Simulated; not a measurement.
Consider a rigid torsion scan of C2H3FN2, SMILES NC1=NC1F (the DFT code, driven from Python).

Script `torsion.py`:
```python
'''Energy of C2H3FN2 as one group turns about a bond.'''

import dft as az
from ase import Atoms

atoms = Atoms(['N', 'C', 'N', 'C', 'F', 'H', 'H', 'H'], positions=[
    (-0.1613, 1.3102, -0.2746),
    (0.1239, 0.2295, 0.3405),
    (0.7079, -0.394, 1.2104),
    (-0.0871, -1.125, 0.1906),
    (0.5022, -1.8887, -0.7789),
    (-0.4439, 1.2854, -1.2704),
    (0.4291, 2.1426, -0.0859),
    (-0.9786, -1.6171, 0.6125),
])

# start the scan from a relaxed geometry
first = (
    az.Crystal.molecule_from_ase(atoms).calculation()
    .basis(gaussian='def2-SVP')
    .functional('r2SCAN', dispersion='d3bj')
    .relax(force_tolerance=0.02, max_steps=80)
)
atoms.positions = first.run().report['positions_ang']

start = atoms.get_dihedral(2, 1, 0, 5)
energies = {}
for turn in range(0, 360, 30):
    turned = atoms.copy()
    turned.set_dihedral(2, 1, 0, 5, start + turn, indices=[0, 5, 6])
    calculation = (
        az.Crystal.molecule_from_ase(turned).calculation()
        .basis(gaussian='def2-SVP')
        .functional('r2SCAN', dispersion='d3bj')
    )
    energies[round((start + turn) % 360)] = calculation.run().report['free_energy_ev']
floor = min(energies.values())
print('dihedral N2-C1-N0-H5 (deg)   E - E(min) (eV)')
for angle, e in sorted(energies.items()):
    print(f'{angle:8d} {(e - floor):14.3f}  ' + '#' * int(30 * (e - floor) / max(max(energies.values()) - floor, 1e-9)))
```

Where along the turn do the lowest and the highest point lie, and how far apart are they?

The lowest point is at 172° and the highest at 82°, 0.916 eV (88.4 kJ/mol) above it, with the rest of the molecule held.

The run itself:

```console
$ python torsion.py
DeckWarning: the engine holds no damping parameters fitted to this dispersion correction and functional, so the run takes those fitted to r2scan beside the three-body term, which d3bj leaves out (hamiltonian.dispersion, under Limitations)
dihedral N2-C1-N0-H5 (deg)   E - E(min) (eV)
      22          0.181  #####
      52          0.623  ####################
      82          0.916  ##############################
     112          0.638  ####################
     142          0.189  ######
     172          0.000
     202          0.184  ######
     232          0.623  ####################
     262          0.912  #############################
     292          0.650  #####################
     322          0.210  ######
     352          0.009
```
(Warnings from the package without file and line.)

Notes:
- The scan is rigid and the energies are electronic, in a modest basis. With rigid groups the curve can differ much from the relaxed path, the start wasn't checked as a minimum of this torsion, and equivalent turns needn't return to the same energy.
- A dispersion term here runs with damping parameters fitted for another variant or functional.
- Hardware and time: 97 s on 1 thread of Arm Neoverse V1, on a shared host, peak memory 0.24 GiB.
